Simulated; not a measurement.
System: C$_{2}$H$_{3}$S, net charge -1, singlet state. It need not be the lowest isomer of its formula. Whether it binds its extra electron was not tested at this geometry. 
Coordinates optimised at B3LYP-D3(BJ)/def2-TZVP:
```xyz
6

C     -0.1130    -0.8262    -0.9350
S     -0.0049    -0.0107     0.8696
C     -0.0216     0.6483    -0.8462
H      0.9222    -1.1936    -1.0633
H      0.8867     1.2037    -1.1091
H     -0.9225     1.2286    -1.0535
```
Charge -1, spin multiplicity 1.

Basis-set convergence of Hartree-Fock and MP2 correlation energies (hartree) with the program. Cores are frozen in the correlated levels unless marked. Spin-orbit coupling is left out. Non-relativistic. This anion needs diffuse functions, which these sets lack.

```
basis        functions       E(HF)  E(corr, MP2)
-----------  ---------  ----------  ------------
cc-pV(D+d)Z         66  -474.91574      -0.41261
cc-pV(T+d)Z        141  (withheld)    (withheld)
```

**Question.** Some entries are withheld; supply them.

**Answer.** 
- cc-pV(T+d)Z, E(HF): -474.95716
- cc-pV(T+d)Z, E(corr, MP2): -0.52142
